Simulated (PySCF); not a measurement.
Gas-phase reaction: 2 CH3COOH + CH4 + C3H4 (propyne) → 4 CH3CHO (ethanal)

Method: PySCF energies plus ideal-gas RRHO corrections (1 bar). 'Table' is the NASA 1993 thermochemical table (part measured, part estimated). † marks an energy on the PBE0/def2-TZVP geometry and frequencies; other levels use their own. CCSD(T) freezes the core. All species are closed-shell singlets. B3LYP is the form with VWN-RPA correlation. CCSD(T) isn't extrapolated to the basis-set limit; its ΔH°(298 K) is 61.4 kJ in def2-SVP and 80.8 kJ in def2-TZVPP. The harmonic model lacks anharmonicity and excited electronic states, which grow with temperature; levels with a mode under 35 cm⁻¹ are left out. Internal rotation in CH3COOH, CH3CHO (ethanal) is treated as a harmonic vibration of one conformer, which makes the entropy rough.

```
level              ΔH°(298 K), kJ  minus table  ΔG°(1200 K), kJ
-----------------  --------------  -----------  ---------------
table                        89.8            -             32.5
B3LYP/def2-TZVP†             64.6        -25.2             23.2
CCSD(T)/def2-SVP†            61.4        -28.4             20.0
PBE/def2-SVP                 63.4        -26.4             21.8
PBE/def2-TZVP†               67.7        -22.1             26.3
r2SCAN/def2-TZVP†            83.9         -5.9             42.6
```
